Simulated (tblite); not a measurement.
CH2Cl2, triplet, at the geometry of the source list (a higher spin typed on purpose: for a closed-shell molecule this is an excited state); IPEA1-xTB in tblite.

Input for tblite:
```
$ tblite run mol.xyz --method ipea1 --charge 0 --spin 2 --json tblite.json --no-restart

# file mol.xyz
5

Cl    -1.44920000     0.86250000    -0.04120000
C     -0.00220000    -0.15550000     0.00900000
Cl     1.47330000     0.81980000    -0.05570000
H     -0.00570000    -0.71150000     0.94580000
H     -0.01620000    -0.81530000    -0.85780000
```

Output, abridged:

```
xTB calculator
 | screened Coulomb repulsion
 | Coulomb electrostatics
 |  * isotropic Klopman-Ohno-Mataga-Nishimoto electrostatics
 |  * onsite third-order electrostatics
 | DFT-D3(BJ) dispersion correction

halogen bonding energy    0.0000000000000E+00 Eh
repulsion energy          6.4291228840091E-02 Eh
dispersion energy        -1.3599112065957E-03 Eh
number of electrons       2.0000000000000E+01 e
integral cutoff           4.0000000000000E+01 bohr

------------------------------------------------------------
  cycle        total energy    energy error   density error
------------------------------------------------------------
      1     -12.02197903069  -1.2084910E+01   2.8487982E-01
      2     -12.02756585448  -5.5868238E-03   2.1128281E-01
      3     -12.01109509090   1.6470764E-02   1.0661850E-01
      4     -12.04321463290  -3.2119542E-02   7.0609150E-03
      5     -12.04322492794  -1.0295037E-05   3.7369744E-03
      6     -12.04324415128  -1.9223345E-05   1.5282404E-03
      7     -12.04324727525  -3.1239708E-06   5.6588770E-04
      8     -12.04324835934  -1.0840894E-06   1.2680687E-05
      9     -12.04324835969  -3.4152947E-10   3.3912802E-06
------------------------------------------------------------

electronic energy        -1.2106179677318E+01 Eh
total energy             -1.2043248359685E+01 Eh

Post processing:
 | Mayer-Wiberg bond orders

[Info] JSON dump of results written to 'tblite.json'
```
